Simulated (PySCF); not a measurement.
# quartet LiO: levels of theory compared

Wanted: a comparison of 6 runs (U-revPBE/def2-TZVPPD, UB2PLYP/def2-TZVPPD, UBLYP/def2-TZVPPD, UPBE/def2-TZVPPD, USVWN5/def2-TZVPPD, UTPSS/def2-TZVPPD) of quartet LiO. Input form: a Python script.

The results are computed with PySCF 2.14.0.

4 further runs of the same task are left out: 4 set aside as unsound or not needed.

**1. The molecule**

LiO has 2 atoms, charge 0, and is taken as a quartet. SMILES of the parent species: `[Li][O]`. The shape is that of a PBE0-D4/def2-TZVP optimisation. That shape belongs to the parent species and isn't relaxed for this state.

Bond lengths: Li1–O2 1.681 Å.

**2. A single-point energy at U-revPBE/def2-TZVPPD (run 1)**

File job.py:

```python
from pyscf import gto, dft

mol = gto.Mole()
mol.atom = [
    ('Li', (-0.000000, -0.000000, -0.057440)),
    ('O', (0.000000, 0.000000, 1.623240)),
]
mol.verbose = 3
mol.spin = 3
mol.basis = 'def2-tzvppd'
mol.max_memory = 1860
mol.charge = 0
mol.build()

myscf = dft.UKS(mol, xc='revpbe')
myscf.conv_tol = 1e-10
myscf.grids.level = 5
myscf.kernel()
if not myscf.converged:
    myscf = myscf.newton().run(myscf.mo_coeff, myscf.mo_occ)

etot = myscf.e_tot
print(f'total energy: {etot:.8f} hartree')
```

Run with:

```bash
OMP_NUM_THREADS=1 python job.py
```

Output:

```text
WARN: HOMO -0.0903558895743686 >= LUMO -0.385925431104955

WARN: HOMO -0.0987361873272476 >= LUMO -0.363630109523868

WARN: HOMO -0.101387668397699 >= LUMO -0.31820265385728

WARN: HOMO -0.101269824336534 >= LUMO -0.326722655810292

WARN: HOMO -0.100593353761269 >= LUMO -0.326681008129435

WARN: HOMO -0.100732227216 >= LUMO -0.326669922219914

WARN: HOMO -0.100738992426422 >= LUMO -0.326641079250004

WARN: HOMO -0.100735134990614 >= LUMO -0.326643120018241

WARN: HOMO -0.100735261663488 >= LUMO -0.326642422736947

converged SCF energy = -82.5389953029613  <S^2> = 3.7528738  2S+1 = 4.0014366
total energy: -82.53899530 hartree
```

It took 4.5 s on 1 thread of Arm Neoverse V2, shared host; peak memory 0.3 GiB.

**3. The energy at UB2PLYP/def2-TZVPPD (run 2)**

File run.py:

```python
from pyscf import gto, dft, mp

mol = gto.M(
    atom='''
Li     0.000000     0.000000    -0.108546
O      0.000000     0.000000     3.067479
''',
    unit='bohr',
    verbose=3,
    charge=0,
    spin=3,
    basis='def2-tzvppd',
    max_memory=1860,
)

mf = dft.UKS(mol)
mf.xc = '0.53*HF + 0.47*B88, 0.73*LYP'
mf.grids.level = 5
mf.conv_tol = 1e-10
mf.kernel()
if not mf.converged:
    mf = mf.newton().run(mf.mo_coeff, mf.mo_occ)

pt = mp.MP2(mf, frozen=1).run()
e_final = mf.e_tot + 0.27 * pt.e_corr
print('PT2 part  %.8f' % (0.27 * pt.e_corr))
print('E(%s) = %.9f' % ('B2PLYP', e_final))
```

Run with:

```bash
OMP_NUM_THREADS=1 python run.py
```

Output:

```text
WARN: HOMO -0.0736999808664791 >= LUMO -0.431535441167403

WARN: HOMO -0.141017584057977 >= LUMO -0.237415780246986

WARN: HOMO -0.139253074888131 >= LUMO -0.173117768920168

WARN: HOMO -0.138082198555132 >= LUMO -0.168317908445231

WARN: HOMO -0.137822245798084 >= LUMO -0.168854290734499

WARN: HOMO -0.137790104935938 >= LUMO -0.168800889235903

WARN: HOMO -0.13778299631322 >= LUMO -0.168827674132452

WARN: HOMO -0.137781802783849 >= LUMO -0.168836563743128

WARN: HOMO -0.137781511235772 >= LUMO -0.168839101536915

WARN: HOMO -0.137781467852392 >= LUMO -0.168839634741389

converged SCF energy = -82.4600398605951  <S^2> = 3.7548471  2S+1 = 4.0024228
E(UMP2) = -82.6628915182813  E_corr = -0.202851657686179
E(SCS-UMP2) = -82.6659597240453  E_corr = -0.20591986345019
PT2 part  -0.05476995
E(B2PLYP) = -82.514809808
```

Wall time 5.7 s (1 thread of Arm Neoverse V2, shared host); peak memory 0.3 GiB.

Runs 3 to 5 aren't shown in full; the table further down has their settings and results.

**4. A single-point energy at UTPSS/def2-TZVPPD (run 6)**

File input.py:

```python
from pyscf import gto, dft

system = gto.M(
    atom='''
Li   0.000000   0.000000  -0.057440
O    0.000000   0.000000   1.623240
''',
    verbose=3,
    charge=0,
    max_memory=1860,
    basis='def2-tzvppd',
    spin=3,
)

myscf = dft.UKS(system, xc='tpss')
myscf.conv_tol = 1e-10
myscf.grids.level = 5
myscf.kernel()
if not myscf.converged:
    myscf = myscf.newton().run(myscf.mo_coeff, myscf.mo_occ)

energy = myscf.e_tot
print(f'total energy: {energy:.8f} hartree')
```

Run with:

```bash
OMP_NUM_THREADS=1 python input.py
```

Output:

```text
WARN: HOMO -0.0901545992633288 >= LUMO -0.392902887074105

WARN: HOMO -0.0980541481406689 >= LUMO -0.349147394449473

WARN: HOMO -0.100167073701975 >= LUMO -0.301976271341211

WARN: HOMO -0.0999861466155565 >= LUMO -0.310848679362976

WARN: HOMO -0.0994200180859082 >= LUMO -0.310984384553884

WARN: HOMO -0.0995374210379794 >= LUMO -0.310973207557145

WARN: HOMO -0.0995438197459464 >= LUMO -0.310939325940366

WARN: HOMO -0.099540671131038 >= LUMO -0.310942722901823

WARN: HOMO -0.0995408791874439 >= LUMO -0.310942354877686

converged SCF energy = -82.5776103295201  <S^2> = 3.7533131  2S+1 = 4.0016562
total energy: -82.57761033 hartree
```

Run time: 9.6 s. Hardware: 1 thread of Arm Neoverse V2, shared host; peak memory 0.34 GiB.

**5. Overview of the runs**

```
run                 level  frozen core orbitals  energy (Eh)  dipole moment (D)  HOMO energy (eV)   ⟨S²⟩  wall time
  1  U-revPBE/def2-TZVPPD                     –   -82.538995               2.78             -2.74  3.753      4.5 s
  2   UB2PLYP/def2-TZVPPD                     1   -82.514810               3.10             -3.75  3.755      5.7 s
  3     UBLYP/def2-TZVPPD                     –   -82.550683               2.59             -2.56  3.753      4.8 s
  4      UPBE/def2-TZVPPD                     –   -82.456429               2.65             -2.76  3.753      4.2 s
  5    USVWN5/def2-TZVPPD                     –   -81.860587               2.44             -2.76  3.753      3.3 s
  6     UTPSS/def2-TZVPPD                     –   -82.577610               2.86             -2.71  3.753      9.6 s
```

**6. Outcome**

```
                                 quantity         value
                      run 6: total energy  -82.57761 Eh
                     run 6: dipole moment        2.86 D
run 6: HOMO energy (highest over α and β)      -2.71 eV
                              run 6: ⟨S²⟩         3.753
```

**Reading.** The dipole moment (its size) runs from 2.44 D (USVWN5/def2-TZVPPD) to 3.10 D (UB2PLYP/def2-TZVPPD). A double hybrid's value is that of its SCF part. Totals of different functionals can't be ranked against each other. All runs together took 32 s, the longest 9.6 s.
